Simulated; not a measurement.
Saddle point of CH$_{3}$FO$_{2}$S, closed shell (CH₂O₂S ([OH][C]([OH])[S]) + HF → CH₂O₂S ([O][C]([OH])[SH]) + HF; bonds formed: H1–F7, S5–H6; bonds broken: H1–O2, H6–F7), PBE0-D4/def2-TZVP structure:

```xyz
8
angstrom
H 0.1678 0.6643 1.1416
O -0.4986 -0.2036 0.8161
C -0.2507 -0.4435 -0.4006
O -0.9193 -1.4183 -0.9745
S 0.8801 0.4027 -1.3376
H 1.1548 1.2428 -0.0568
F 0.9853 1.5551 1.1276
H -1.5193 -1.7994 -0.3159
```

Energies are electronic, without zero-point energy. Barriers and step energies count from the start structure reached by relaxing down the imaginary mode; all methods use the PBE0-D4 structures, on which another method's saddle can fall below an end. Computed with an electronic-structure code (basis: def2-TZVPP, with def2-QZVPP for the basis limit); correlated methods freeze the cores. B3LYP uses VWN-RPA correlation. Extrapolation: Hartree–Fock as exp(−7.88 √X), correlation as X^−2.97.

```
      method  barrier (eV)  step energy (eV)
       SPW92        -0.027            -0.013
      PBE-D4         0.147            -0.176
     BLYP-D4         0.219            -0.255
   r2SCAN-D4         0.197            -0.189
      B97M-V         0.363            -0.246
     PBE0-D4         0.272            -0.190
    B3LYP-D4         0.309            -0.255
  r2SCAN0-D4         0.301            -0.196
    BHLYP-D4         0.450            -0.285
CAM-B3LYP-D4         0.303            -0.256
     wB97X-V         0.324            -0.275
     wB97M-V             ?            -0.227
      B2PLYP             ?            -0.267
    PBE-QIDH         0.346            -0.222
  RPA on PBE         0.343            -0.292
          HF             ?            -0.427
         MP2         0.346            -0.253
        CCSD         0.455            -0.312
     CCSD(T)         0.388            -0.279
```

Task: Fill in the withheld barriers. (An estimate is asked for; the value comes from the calculation.)

Result: By the calculation: B2PLYP 0.340; HF 0.742; wB97M-V 0.368 eV. Each is the energy of the saddle less that of the start structure, by the same method.

For comparison, the barrier by CCSD(T) at an estimated basis limit (MP2 extrapolated from triple and quadruple zeta, plus CCSD(T) − MP2 in triple zeta) is 0.405 eV.

No T1 diagnostic of these runs exceeds 0.016.

Labels in which every atom is bracketed show which atoms are joined, not bond orders.

For scale, one of the runs: CCSD(T)/def2-TZVPP, 208 basis functions, launched by `dft run in.yaml --threads 4 --pin off --events-out ev --progress --plain --max-ram 9574MiB`. Hardware: 4 CPU threads of an Arm Neoverse V1, shared host. Wall time 91 s; peak host memory 3 GiB.
